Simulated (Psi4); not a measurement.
# PBE/6-31+G(d,p) (spherical functions, sweep point 5) run of AlH3O (AlH2(OH))

Aim: the vertical ionisation energy of AlH3O (AlH2(OH)) at PBE/6-31+G** (spherical functions, sweep point 5), from 2 runs. 

Program for the calculation: Psi4 1.11.

**1. The molecule**

The species is AlH3O (5 atoms), meant as a singlet with charge 0. As SMILES, `[H][Al]([H])[OH]`. The shape comes from GFN2-xTB, which is rough for such elements, and wasn't checked as a minimum.

Bond lengths: Al1–O4 1.636 Å, Al1–H2 1.532 Å, Al1–H3 1.531 Å, O4–H5 0.949 Å. Angles: Al1–O4–H5 179.6°, H2–Al1–O4 120.0°, H3–Al1–O4 120.0°, H2–Al1–H3 120.0°.

**2. The energy at PBE/6-31+G(d,p) (spherical functions, sweep point 5)**

input.in reads:

```
memory 1600 mb

molecule mol {
  0 1
  Al     0.271770     0.451120    -0.109270
  H      1.798980     0.417230    -0.221380
  H     -0.481020     1.769010    -0.311810
  O     -0.555450    -0.920030     0.226660
  H     -1.034280    -1.717330     0.415800
  units angstrom
  symmetry c1
}

set {
  basis                6-31+G**
  puream               true
  scf_type             pk
  dft_radial_points    99
  dft_spherical_points 590
}

e = energy('pbe')
```

Command:

```sh
psi4 -i input.in -o input.out -n 1
```

input.out:

```text
[...]
  Running in c1 symmetry.
[...]
  Nuclear repulsion =   53.319648554988760
[...]
  Multiplicity = 1
[...]
  Nalpha       = 12
  Nbeta        = 12
[...]
    Number of basis functions: 55
[...]
   @RKS iter   1:  -318.92444130604576   -1.83791e-01   1.59401e-02 ADIIS/DIIS
[...]
   @RKS iter   8:  -319.23948383337682   -1.53976e-07   7.00978e-07 DIIS
[...]
    Orbital Energies [Eh]
    ---------------------
    Doubly Occupied:
       1A    -55.378444     2A    -18.762573     3A     -3.930301
       4A     -2.538230     5A     -2.531895     6A     -2.528615
       7A     -0.895181     8A     -0.493400     9A     -0.333848
      10A     -0.295637    11A     -0.289826    12A     -0.243985
[...]
  @RKS Final Energy:  -319.23948383337682
   => Energetics <=
    Nuclear Repulsion Energy =             53.3196485549887598
    One-Electron Energy =                -548.6452760303758396
    Two-Electron Energy =                 204.2594153001769257
    DFT Exchange-Correlation Energy =     -28.1732716581666907
    Empirical Dispersion Energy =           0.0000000000000000
    VV10 Nonlocal Energy =                  0.0000000000000000
    Total Energy =                       -319.2394838333768234
[...]
 Multipole Moments:
 ------------------------------------------------------------------------------------
     Multipole            Electronic (a.u.)      Nuclear  (a.u.)        Total (a.u.)
 ------------------------------------------------------------------------------------
 L = 1.  Multiply by 2.5417464519 to convert [e a0] to [Debye]
 Dipole X            :         -0.2987093            0.0632259           -0.2354834
 Dipole Y            :         -0.4948802            0.1018853           -0.3929949
 Dipole Z            :          0.1225285           -0.0305793            0.0919492
 Magnitude           :                                                    0.4672816
[...]
```

Wall time 9.3 s (1 thread of AMD EPYC 7R43 (Zen 3), shared host); peak memory 0.62 GiB.

**3. The doublet cation at the same level**

alh3o.in reads:

```
memory 1.6 GB

molecule {
  1 2
  Al     0.271770     0.451120    -0.109270
  H      1.798980     0.417230    -0.221380
  H     -0.481020     1.769010    -0.311810
  O     -0.555450    -0.920030     0.226660
  H     -1.034280    -1.717330     0.415800
  symmetry c1
}

set {
  basis                6-31+G**
  reference            uks
  puream               true
  scf_type             pk
  dft_radial_points    99
  dft_spherical_points 590
  maxiter              150
}

e, wfn = energy("pbe", return_wfn=True)
```

Command:

```sh
psi4 -i alh3o.in -o alh3o.out -n 1
```

alh3o.out:

```text
[...]
  Running in c1 symmetry.
[...]
  Nuclear repulsion =   53.319648554988760
[...]
  Multiplicity = 2
[...]
  Nalpha       = 12
  Nbeta        = 11
[...]
    Number of basis functions: 55
[...]
   @UKS iter   1:  -318.56563177378007    1.75019e-01   1.54518e-02 ADIIS/DIIS
[...]
   @UKS iter  11:  -318.86719987270112   -9.06186e-09   5.26546e-07 DIIS
[...]
   @S^2 Observed:                7.561384099E-01
[...]
    Orbital Energies [Eh]
    ---------------------
    Alpha Occupied:
       1A    -55.672080     2A    -19.053236     3A     -4.222231
       4A     -2.828607     5A     -2.823284     6A     -2.823020
       7A     -1.175217     8A     -0.763565     9A     -0.631240
      10A     -0.590155    11A     -0.555590    12A     -0.548744
    Alpha Virtual:
      13A     -0.289061    14A     -0.241244    15A     -0.189606
      16A     -0.142749    17A     -0.126694    18A     -0.115518
      19A     -0.089328    20A     -0.086637    21A     -0.057187
      22A     -0.018195    23A      0.008870    24A      0.047111
      25A      0.064640    26A      0.071344    27A      0.103645
[...]
  @UKS Final Energy:  -318.86719987270112
   => Energetics <=
    Nuclear Repulsion Energy =             53.3196485549887598
    One-Electron Energy =                -541.8489323119397341
    Two-Electron Energy =                 197.5207892636726399
    DFT Exchange-Correlation Energy =     -27.8587053794227870
    Empirical Dispersion Energy =           0.0000000000000000
    VV10 Nonlocal Energy =                  0.0000000000000000
    Total Energy =                       -318.8671998727011214
[...]
 Multipole Moments:
 ------------------------------------------------------------------------------------
     Multipole            Electronic (a.u.)      Nuclear  (a.u.)        Total (a.u.)
 ------------------------------------------------------------------------------------
 L = 1.  Multiply by 2.5417464519 to convert [e a0] to [Debye]
 Dipole X            :          0.1543144            0.0632259            0.2175403
 Dipole Y            :          0.2547701            0.1018853            0.3566554
 Dipole Z            :         -0.0613634           -0.0305793           -0.0919428
 Magnitude           :                                                    0.4277620
[...]
```

Run time: 15 s. Hardware: 1 thread of AMD EPYC 7R43 (Zen 3), shared host; peak memory 0.63 GiB.

**4. What came out**

At PBE/6-31+G** (spherical functions, sweep point 5):

| quantity | value |
| --- | --- |
| singlet AlH3O: total energy | -319.23948 Eh |
| singlet AlH3O: dipole moment | 1.19 D |
| singlet AlH3O: HOMO energy | -6.64 eV |
| singlet AlH3O: LUMO energy | -1.58 eV |
| singlet AlH3O: HOMO–LUMO gap | 5.06 eV |
| doublet cation: total energy | -318.86720 Eh |
| doublet cation: HOMO energy (highest over α and β) | -14.91 eV |
| doublet cation: LUMO energy (lowest over α and β) | -13.66 eV |
| doublet cation: ⟨S²⟩ | 0.756 |
| vertical ionisation energy (to the doublet cation) | 10.130 eV |

What this shows: The vertical ionisation energy comes to 10.13 eV (977 kJ/mol). −ε(HOMO) before ionisation, 6.64 eV, is 3.49 eV below this ionisation energy.
